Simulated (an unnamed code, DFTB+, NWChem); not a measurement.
**Redistribution: C2H2 + C3H7N → C2H3N + C3H6**

Species: C2H2 (acetylene) `C#C`, singlet; C3H7N (cyclopropylamine) `NC1CC1`, singlet; C2H3N `C#CN`, singlet; C3H6 (cyclopropane) `C1CC1`, singlet. The partners trade H for NH2; both sit on C, so the bond types are kept.

Shapes, held fixed at every level: PBE0-D4/def2-TZVP. Flexible molecules stand in one conformer, not always the lowest. Programs: unnamed code, DFTB+ 25.1, NWChem 7.3.0. The zero-point and thermal change to 298 K, harmonic and unscaled (PBE0-D4/def2-TZVP), is -0.1 kJ/mol.

```
                level                   kind  ΔH(298 K) (kJ/mol)  less CCSD(T)/CBS estimate
                DFTB1         semi-empirical               -24.4                      -22.9
          HF/def2-SVP           Hartree–Fock               -14.6                      -13.1
        HF/def2-TZVPP           Hartree–Fock               -11.1                       -9.6
     SPW92/def2-TZVPP                    LDA               -24.3                      -22.8
        PBE0/def2-SVP          global hybrid               -24.4                      -22.9
r2SCAN0-D4/def2-TZVPP          global hybrid               -17.0                      -15.5
       MP2/def2-TZVPP    perturbation theory                -4.3                       -2.8
 CCSD(T)/CBS estimate  coupled cluster or CI                -1.5                        0.0
```

The highest level, CCSD(T)/CBS estimate, gives ΔH(298 K) = -1.5 kJ/mol; the levels span -24.4 to -1.5. That is about zero within the method's error. The column of differences is taken from that level and isn't an error. No measured value is set beside it here. The CBS estimate extrapolates MP2 from def2-TZVPP and def2-QZVPP and adds CCSD(T) − MP2 in the triple-zeta set, cores frozen.

Time and hardware: PBE0-D4/def2-TZVP vibrational analysis in the unnamed code (4 runs), 6 to 75 s each on 2 to 4 threads. Each time covers all that its run computed. Some hosts were shared with other jobs. The unnamed code was a development build.
